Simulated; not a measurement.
Isolated molecules relaxed with PBE0-D4/def2-TZVP; ΔE leaves out vibrations. CCSD(T)/CBS adds triple-zeta CCSD(T) − MP2 to the extrapolated MP2 energy (def2 sets, frozen cores). Functionals use def2-TZVPP. B3LYP here is the variant with VWN-RPA as its local correlation; programs differ in this. One conformer a species, not always the lowest.

`CCN(C)C` → `CCCCN`  (isomerisation)

```csv
level,ΔE (kcal/mol),difference from CCSD(T)/CBS
PBE-D4,-9.5,1.2
PBE0-D4,-10.3,0.4
B3LYP-D4,-9.4,1.3
ωB97X-V,-9.9,0.8
B2PLYP,-9.9,0.8
r2SCAN,-9.8,0.9
B3LYP,-9.6,1.1
HF/def2-TZVPP,-10.5,0.2
SCS-MP2/def2-TZVPP,-10.2,0.5
CCSD/def2-TZVPP,-10.6,0.1
CCSD(T)/def2-TZVPP,-10.2,0.5
MP2/def2-QZVPP,-10.6,0.1
SCS-MP2/def2-QZVPP,-10.4,0.3
HF/CBS(def2),-10.4,0.3
MP2/CBS(def2),-10.9,-0.2
CCSD/CBS(def2),-11.0,-0.3
CCSD(T)/CBS,-10.7,0
```

Largest T1 diagnostic among the species: 0.009.

From PBE to PBE0 (25 % exact exchange), in def2-TZVPP and without D4, ΔE moves by −0.8 kcal/mol.

CCSD(T)/CBS has its own doubt, a few kJ/mol and more with outer-core shells, so smaller differences from it don't rank the levels.

Wall-clock times of runs on species here (16 atoms): PBE0-D4/def2-TZVPP single point (2 runs), 1.9 to 9 s each on 2 to 4 threads; PBE0-D4/def2-TZVP vibrational analysis, 3.3 min on one NVIDIA H100 GPU, with 2 threads. The processor was Intel Xeon 6975P-C (where recorded). Some hosts and some GPUs were shared, and the program was a development build.
